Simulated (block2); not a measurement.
# NCO (SMILES [N]=C=O): DMRG/ANO-RCC-MB

What is the vertical doublet–quartet gap of NCO at DMRG/ANO-RCC-MB? The job is set up through a Python script.

The calculation is run with block2 0.5.4.

3 further runs of the same task are left out: 2 that didn't finish, 1 set aside as unsound or not needed. Runs told in other sessions of the task aren't counted.

## (1) The structure to begin with

NCO: 3 atoms, total charge 0, spin state doublet. As SMILES, `[N]=C=O`. The coordinates come from a PBE0-D4/def2-TZVP relaxation.

Bond lengths: N1–C2 1.222 Å, C2–O3 1.171 Å. Angles: N1–C2–O3 180.0°.

## (2) The energy at DMRG/ANO-RCC-MB

Contents of block2_dmrg.py:

```python
import numpy as np
from pyscf import cc, dft, gto, mcscf, mp, scf
from pyblock2._pyscf.ao2mo import integrals as itg
from pyblock2.driver.core import DMRGDriver, SymmetryTypes
from scipy.stats import linregress

geom = """
N      1.82963283     0.79954312     1.09452937
C     -0.02607822    -0.01133836    -0.01568473
O     -1.80355461    -0.78820477    -1.07903362
"""
mol = gto.M(
    atom=geom,
    basis="ano-rcc-mb",
    unit="bohr",
    spin=1,
    verbose=3,
    max_memory=2000,
)
print("nao                           : %d" % (mol.nao))
mf = scf.ROHF(mol)
mf.conv_tol = 1e-10
mf.max_cycle = 200
mf.kernel()
if not mf.converged:
    mf = mf.newton().run(mf.mo_coeff, mf.mo_occ)
print(f"E(HF)                         : {mf.e_tot:.10f}")
# MP2, CCSD and CCSD(T) with the same frozen core
ref = scf.UHF(mol).run(mf.make_rdm1(), conv_tol=1e-10)
pt = mp.MP2(ref, frozen=3).run()
mycc = cc.CCSD(ref, frozen=3)
mycc.max_cycle = 150
mycc.kernel()
print(f"E(MP2)                        : {pt.e_tot:.10f}")
if mycc.converged:
    print("E(CCSD)                       : %.10f" % (mycc.e_tot))
    print(f"E(CCSD(T))                    : {mycc.e_tot + mycc.ccsd_t():.10f}")
# a few density functionals on the same geometry and basis
ks = dft.UKS(mol, xc="hse06").set(conv_tol=1e-9, verbose=3).run(mf.make_rdm1())
if ks.converged:
    print("E(HSE06)                      : %.8f" % (ks.e_tot))
ks = dft.UKS(mol, xc="b3lyp").set(conv_tol=1e-9, verbose=3).run(mf.make_rdm1())
if ks.converged:
    print("E(B3LYP)                      : %.8f" % (ks.e_tot))
ks = dft.UKS(mol, xc="bhandhlyp").set(conv_tol=1e-9, verbose=3).run(mf.make_rdm1())
if ks.converged:
    print("E(BHLYP)                      : %.8f" % (ks.e_tot))
ks = dft.UKS(mol, xc="tpssh").set(conv_tol=1e-9, verbose=3).run(mf.make_rdm1())
if ks.converged:
    print("E(TPSSh)                      : %.8f" % (ks.e_tot))
ncas, n_elec, spin, ecore, h1e, g2e, orb_sym = itg.get_rhf_integrals(mf, ncore=3, ncas=12, pg_symm=False, g2e_symm=1)
drv = DMRGDriver(scratch="./tmp", symm_type=SymmetryTypes.SU2, stack_mem=1500 << 20, n_threads=1)
# orbital ordering
idx = drv.orbital_reordering(h1e, g2e, method="fiedler")
print("orbital order:", idx.tolist())
h1e = h1e[np.ix_(idx, idx)]
g2e = g2e[np.ix_(idx, idx, idx, idx)]
orb_sym = np.array(orb_sym)[idx]
drv.initialize_system(n_sites=ncas, n_elec=n_elec, spin=spin, orb_sym=orb_sym)
mpo = drv.get_qc_mpo(h1e=h1e, g2e=g2e, ecore=ecore, iprint=0)
occs = np.array([1.7] * 7 + [1.0] * 1 + [0.3] * 4)[idx]
mps = drv.get_random_mps(tag="GS", bond_dim=12, nroots=1, occs=occs)
bond_dims = [12] * 2 + [25] * 3 + [50] * 2 + [100] * 2
noises = [0.001] * 2 + [0.0001] * 3 + [0.0001] * 2 + [1e-05] * 2 + [0]
thrds = [1e-09] * 9
e = drv.dmrg(mpo, mps, n_sweeps=15, tol=1e-07, bond_dims=bond_dims, noises=noises, thrds=thrds, iprint=1)
ms, dws, es = drv.get_dmrg_results()
print("max discarded weight          : %.3e" % (dws[-1]))
print(f"total energy                  : {e:.10f}")
dm1 = drv.get_1pdm(mps)
print("natural occupations           :", np.round(np.linalg.eigvalsh(dm1)[::-1], 5).tolist())
c_act = mf.mo_coeff[:, 3:15][:, idx]
dm_ao = c_act @ dm1 @ c_act.T + 2 * mf.mo_coeff[:, :3] @ mf.mo_coeff[:, :3].T
print("dipole / D                    :", np.round(scf.hf.dip_moment(mol, dm_ao, verbose=0), 4).tolist())
print(f"largest bipartite entropy     : {max(drv.get_bipartite_entanglement(mps)):.4f}")
csf, coef = drv.get_csf_coefficients(mps, cutoff=0.1, iprint=1)
print("c0^2                          : %.4f" % (np.max(np.abs(coef)) ** 2))
# reverse schedule: lower the bond dimension without noise and extrapolate in the discarded weight
mps = drv.adjust_mps(mps, dot=2)[0]
back = [90, 75, 60, 45]
drv.dmrg(mpo, mps, n_sweeps=4 * len(back), tol=0, bond_dims=[m for m in back for _ in range(4)], noises=[0] * (4 * len(back)), thrds=[1e-9] * (4 * len(back)), iprint=1)
ms, dws, es = drv.get_dmrg_results()
ms, dws, es = ms[3::4], dws[3::4], np.array(es)[3::4, 0]
fit = linregress(dws, es)
print("M values                      :", np.round(ms, 1).tolist())
print("discarded weights             :", np.round(dws, 12).tolist())
print("E(M)                          :", np.round(es, 9).tolist())
print(f"extrapolated energy           : {fit.intercept:.8f}")
print("extrapolation error           : %.3e" % (abs(fit.intercept - es.min()) / 5))
# FCI check
ci = mcscf.CASCI(mf, 12, (8, 7))
ci.fix_spin_(ss=0.75)
ci.fcisolver.conv_tol = 1e-10
ci.fcisolver.max_cycle = 200
ci.kernel()
print("FCI energy                    : %.10f" % (ci.e_tot))
```

Run with:

```bash
$ python block2_dmrg.py
```

Standard output:

```text
nao                           : 15
[... 2 lines left out ...]
converged SCF energy = -166.888987329661  <S^2> = 0.97785148  2S+1 = 2.2161692
[... 9 lines left out ...]
converged SCF energy = -167.786826340857  <S^2> = 0.76520735  2S+1 = 2.01515
[... 3 lines left out ...]
converged SCF energy = -167.797679642912  <S^2> = 0.76363183  2S+1 = 2.0135857
[... 43 lines left out ...]
total energy                  : -167.0663668135
[... 6 lines left out ...]
Sum of weights of included CSF =    0.909589474976030
[... 44 lines left out ...]
Sweep =   12 | Direction = backward | Bond dimension =   45 | Noise =  0.00e+00 | Dav threshold =  1.00e-09
Time elapsed =      9.015 | E =    -167.0658842515 | DE = 1.07e-04 | DW = 1.86594e-04

Sweep =   13 | Direction =  forward | Bond dimension =   45 | Noise =  0.00e+00 | Dav threshold =  1.00e-09
Time elapsed =      9.388 | E =    -167.0654719193 | DE = 4.12e-04 | DW = 1.54755e-04

Sweep =   14 | Direction = backward | Bond dimension =   45 | Noise =  0.00e+00 | Dav threshold =  1.00e-09
Time elapsed =      9.734 | E =    -167.0654445014 | DE = 2.74e-05 | DW = 1.40140e-04

Sweep =   15 | Direction =  forward | Bond dimension =   45 | Noise =  0.00e+00 | Dav threshold =  1.00e-09
Time elapsed =     10.087 | E =    -167.0654445245 | DE = -2.31e-08 | DW = 1.40086e-04

M values                      : [90, 75, 60, 45]
discarded weights             : [2.9519276e-05, 4.5890519e-05, 8.6887146e-05, 0.000140085998]
E(M)                          : [-167.066327174, -167.06620443, -167.06599089, -167.065444524]
extrapolated energy           : -167.06658344
extrapolation error           : 5.125e-05
CASCI E = -167.066464615538  E(CI) = -57.0184813737179  S^2 = 0.7500000
FCI energy                    : -167.0664646155
```

Wall time 36 s (1 thread of AMD EPYC 9B14 (Zen 4), shared host); peak memory 0.38 GiB.

## (3) The quartet: the energy at DMRG/ANO-RCC-MB

Contents of dmrg.py:

```python
import numpy as np
from pyscf import cc, dft, gto, mcscf, mp, scf
from pyblock2._pyscf.ao2mo import integrals as itg
from pyblock2.driver.core import DMRGDriver, SymmetryTypes

mol = gto.M(atom="""
N      0.968200     0.423100     0.579200
C     -0.013800    -0.006000    -0.008300
O     -0.954400    -0.417100    -0.571000
""", basis="ano-rcc-mb", charge=0, spin=3, verbose=4, max_memory=2000)
print("basis functions = %d" % (mol.nao))
mf = scf.ROHF(mol)
mf.conv_tol = 1e-10
mf.max_cycle = 200
mf.kernel()
if not mf.converged:
    mf = mf.newton().run(mf.mo_coeff, mf.mo_occ)
print(f"E(SCF) = {mf.e_tot:.10f}")
ref = scf.UHF(mol).run(mf.make_rdm1(), conv_tol=1e-10)
pt = mp.MP2(ref, frozen=3).run()
mycc = cc.CCSD(ref, frozen=3)
mycc.max_cycle = 150
mycc.kernel()
print(f"E(MP2) = {pt.e_tot:.10f}")
if mycc.converged:
    print("E(CCSD) = %.10f" % (mycc.e_tot))
    print(f"CCSD(T) total energy = {mycc.e_tot + mycc.ccsd_t():.10f}")
ks = dft.UKS(mol, xc="hse06").set(conv_tol=1e-9, verbose=3).run(mf.make_rdm1())
if ks.converged:
    print(f"E(HSE06) = {ks.e_tot:.8f}")
ks = dft.UKS(mol, xc="b3lyp").set(conv_tol=1e-9, verbose=3).run(mf.make_rdm1())
if ks.converged:
    print("E(B3LYP) = %.8f" % (ks.e_tot))
ks = dft.UKS(mol, xc="bhandhlyp").set(conv_tol=1e-9, verbose=3).run(mf.make_rdm1())
if ks.converged:
    print(f"E(BHLYP) = {ks.e_tot:.8f}")
ks = dft.UKS(mol, xc="tpssh").set(conv_tol=1e-9, verbose=3).run(mf.make_rdm1())
if ks.converged:
    print("E(TPSSh) = %.8f" % (ks.e_tot))
occ_no, mo = mcscf.addons.make_natural_orbitals(mp.MP2(mf.to_uhf(), frozen=3).run())
mf.mo_coeff = mo
ncas, n_elec, spin, ecore, h1e, g2e, orb_sym = itg.get_rhf_integrals(mf, ncore=3, ncas=12, pg_symm=False, g2e_symm=1)
dmrg = DMRGDriver(scratch="./tmp", symm_type=SymmetryTypes.SU2, stack_mem=1500 << 20, n_threads=1)
idx = dmrg.orbital_reordering(h1e, g2e, method="gaopt")
print("orbital order:", idx.tolist())
h1e = h1e[np.ix_(idx, idx)]
g2e = g2e[np.ix_(idx, idx, idx, idx)]
orb_sym = np.array(orb_sym)[idx]
dmrg.initialize_system(n_sites=ncas, n_elec=n_elec, spin=spin, orb_sym=orb_sym)
mpo = dmrg.get_qc_mpo(h1e=h1e, g2e=g2e, ecore=ecore, iprint=0)
occs = np.array([1.7] * 6 + [1.0] * 3 + [0.3] * 3)[idx]
psi = dmrg.get_random_mps(tag="GS", bond_dim=75, nroots=1, occs=occs)
bond_dims = [75] * 3 + [100] * 4
noises = [0.0001] * 3 + [1e-05] * 4 + [0]
thrds = [1e-08] * 7
e = dmrg.dmrg(mpo, psi, n_sweeps=13, tol=1e-07, bond_dims=bond_dims, noises=noises, thrds=thrds, iprint=1)
ms, dws, es = dmrg.get_dmrg_results()
print("discarded weight = %.3e" % (dws[-1]))
print(f"E(final) = {e:.10f}")
ci = mcscf.CASCI(mf, 12, (9, 6))
ci.fix_spin_(ss=3.75)
ci.fcisolver.conv_tol = 1e-10
ci.fcisolver.max_cycle = 200
ci.kernel()
print("E(FCI) = %.10f" % (ci.e_tot))
```

Run with:

```bash
$ python dmrg.py
```

Standard output:

```text
[INPUT] verbose = 4
[INPUT] num. atoms = 3
[INPUT] num. electrons = 21
[INPUT] charge = 0
[INPUT] spin (= nelec alpha-beta = 2S) = 3
[INPUT] symmetry False subgroup None
[INPUT] Mole.unit = angstrom
[INPUT] Symbol           X                Y                Z      unit          X                Y                Z       unit  Magmom
[INPUT]  1 N      0.968200000000   0.423100000000   0.579200000000 AA    1.829632833804   0.799543123303   1.094529371348 Bohr   0.0
[INPUT]  2 C     -0.013800000000  -0.006000000000  -0.008300000000 AA   -0.026078220519  -0.011338356747  -0.015684726834 Bohr   0.0
[INPUT]  3 O     -0.954400000000  -0.417100000000  -0.571000000000 AA   -1.803554613285  -0.788204766556  -1.079033617127 Bohr   0.0

[... 163 lines left out ...]
Init t2, MP2 energy = -0.0910200567819605
[... 38 lines left out ...]
WARN: HOMO -0.143610865590744 >= LUMO -0.271233925784595
[... 9 lines left out ...]
WARN: HOMO -0.143946185314313 >= LUMO -0.269895056927586
[... 19 lines left out ...]
WARN: HOMO -0.14220015035283 >= LUMO -0.271820408903607
[... 9 lines left out ...]
WARN: HOMO -0.15140579971063 >= LUMO -0.271935897516135
[... 18 lines left out ...]
converged SCF energy = -167.481579924827  <S^2> = 3.7844492  2S+1 = 4.0171877
[... 19 lines left out ...]
WARN: HOMO -0.129389982135814 >= LUMO -0.279022853700731
[... 9 lines left out ...]
converged SCF energy = -167.581267865598  <S^2> = 3.7634123  2S+1 = 4.0067005
[... 39 lines left out ...]
Sweep =    9 | Direction = backward | Bond dimension =  100 | Noise =  0.00e+00 | Dav threshold =  1.00e-08
Time elapsed =     13.319 | E =    -166.8324845878 | DE = -2.75e-07 | DW = 1.44162e-05

Sweep =   10 | Direction =  forward | Bond dimension =  100 | Noise =  0.00e+00 | Dav threshold =  1.00e-08
Time elapsed =     14.330 | E =    -166.8324846721 | DE = -8.43e-08 | DW = 1.44338e-05

discarded weight = 1.443e-05
E(final) = -166.8324846721

******** <class 'pyscf.mcscf.casci.CASCI'> ********
CAS (9e+6e, 12o), ncore = 3, nvir = 0
natorb = False
canonicalization = True
sorting_mo_energy = False
max_memory 2000 MB (current use 345 MB)
******** <class 'pyscf.fci.addons.SpinPenaltyFCISolver'> ********
max. cycles = 200
conv_tol = 1e-10
davidson only = True
linear dependence = 1e-12
level shift = 0.001
max iter space = 12
max_memory 2000 MB
nroots = 1
pspace_size = 400
spin = None
Density matrix diagonal elements [1.99701982 1.99135966 1.97938709 1.9770179  1.95521744 1.88846589
 1.04269304 1.03522024 0.99969744 0.08455271 0.03663288 0.01273589]
CASCI converged
CASCI E = -166.832586402805  E(CI) = -56.7849922837997  S^2 = 3.7500000
E(FCI) = -166.8325864028
```

Wall time 34 s (1 thread of AMD EPYC 9B14 (Zen 4), shared host); peak memory 0.32 GiB.

## (4) Outcome

At DMRG/ANO-RCC-MB, 3 core orbitals frozen:

| quantity | value |
| --- | --- |
| run 1, DMRG/ANO-RCC-MB: total energy | -167.06637 Eh |
| run 1, DMRG/ANO-RCC-MB: dipole moment (of the density that the program reports) | 0.08 D |
| quartet: total energy | -166.83248 Eh |
| vertical energy of the quartet above the doublet | 6.364 eV |

What this shows: At this shape the quartet lies 6.36 eV (147 kcal/mol) above the doublet. In a minimal basis such a difference can be off by several eV, whatever the method. The basis (run 1, DMRG/ANO-RCC-MB) was made for a relativistic Hamiltonian, but the run is non-relativistic. The basis (quartet) was made for a relativistic Hamiltonian, but the run is non-relativistic.
